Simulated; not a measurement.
Input file for the program: R-wB97X-V/def2-TZVPPD on CH2O (SMILES C=O) with ghost functions, monomers drawn apart or pushed together. Files ending in .json are basis or fitting sets from the Basis Set Exchange.

Input:
```yaml
crystal:
  periodic: [false, false, false]
  atoms:
    - {symbol: C, position_ang: [-0.76180252, -0.26785048, 3.58989970]}
    - {symbol: O, position_ang: [0.20979178, -0.17245141, 4.28582771]}
    - {symbol: H, position_ang: [-1.08084520, -1.23422449, 3.15415145]}
    - {symbol: H, position_ang: [-1.39582597, 0.60546690, 3.34273817]}
basis:
  gaussian:
    orbitals: def2-TZVPPD.json
    ghost_atoms:
      - {symbol: C, position_ang: [0.13631089, 0.14782572, -0.19393894]}
      - {symbol: H, position_ang: [-0.86372106, 0.55475764, -0.04579590]}
      - {symbol: H, position_ang: [0.82235242, 0.58571681, 0.52953990]}
      - {symbol: H, position_ang: [0.11510911, -0.93379335, -0.06693690]}
      - {symbol: H, position_ang: [0.47309810, 0.38527346, -1.20189512]}
hamiltonian:
  xc: {name: wB97X-V}
scf: {lower_state_search: off}
```

The log:

```
WARN dft: RAYON_NUM_THREADS=1 ignored (pool sized by the plan → 1); use --threads N
Functional definition: wB97X-V
these checks for a lower state are left out or cut short: stability, starts, cluster_reference, orbital_swaps, neighbouring_geometries, increment
integrals: 0.11 GiB planned
840 factors; their error is unknown
integrals: 0.14 GiB planned
301 factors; integrals over basis functions are off by at most 3.2e-5 eV
mean field: 1.05 GiB planned
mean field evaluation 1: about -3113.4657 eV, gradient 3.9e1 eV
mean field evaluation 2: about -3111.6525 eV, gradient 5.3e1 eV
mean field evaluation 4: about -3116.0228 eV, gradient 1.2e0 eV
mean field evaluation 8: about -3116.0250 eV, gradient 3.9e-1 eV
mean field evaluation 16: about -3116.0252 eV, gradient 7.2e-6 eV
mean field -3116.02520741 eV, -114.5118142547 hartree, gradient 7.2e-6 eV, S^2 0.000000; 0 other end points of the search recorded, 0 dependent functions left out
reference -3116.02520549 eV, -114.5118141842 hartree; 8, 8 occupied and 208, 208 virtual orbitals, 840 factors
Total energy: -3116.02520549 eV, -114.5118141842 hartree
Checks for a lower state left out: stability, starts, cluster_reference, orbital_swaps, neighbouring_geometries, increment
```

The run converged.

Cost: around 4 core-seconds (rough).
